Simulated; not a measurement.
# Worked example: CClF3 + H2O → CHF3O + HCl

Species: CClF3 `FC(F)(F)Cl`, singlet; H2O (water) `O`, singlet; CHF3O `OC(F)(F)F`, singlet; HCl (hydrogen chloride), singlet. The partners trade Cl for OH: C–Cl and H–OH bonds give way to C–OH and H–Cl.

Shapes, held fixed at every level: PBE0-D4/def2-TZVP. Programs: an electronic-structure code. The zero-point and thermal change to 298 K, harmonic and unscaled (PBE0-D4/def2-TZVP), is -2.8 kJ/mol.

At CCSD(T)/CBS estimate; 1 Eh = 2625.50 kJ/mol:

```
species  energy (Eh)
  CClF3  -797.197930
    H2O   -76.379409
  CHF3O  -413.214085
    HCl  -460.381270
```

Question: Work out ΔH(298 K) of the reaction at this level.

Answer: 
1. Products less reactants: (-413.214085) + (-460.381270) − [(-797.197930) + (-76.379409)] = -0.018016 Eh = -47.3 kJ/mol.
2. With the thermal change: -47.3 + (-2.8) = -50.1 kJ/mol.

Other levels give -100.2 (HF/def2-SVP) to -44.6 kJ/mol (PBE-D4/def2-TZVPP). No measured value is set beside it here. The CBS estimate extrapolates MP2 from def2-TZVPP and def2-QZVPP and adds CCSD(T) − MP2 in the triple-zeta set, cores frozen. The median of the other levels is -58.0 kJ/mol.

Cost: 28 of the runs behind this (inputs of 2 to 6 atoms) took 0.1 to 60 s of wall time each (median 1.2 s), on 2 threads (processor not recorded). For example: CCSD(T)/def2-SVP single point (4 runs), 0.1 to 2.5 s each; PBE0-D4/def2-TZVP vibrational analysis (4 runs), 0.8 to 60 s each. This isn't a like-for-like benchmark. The program was a development build.
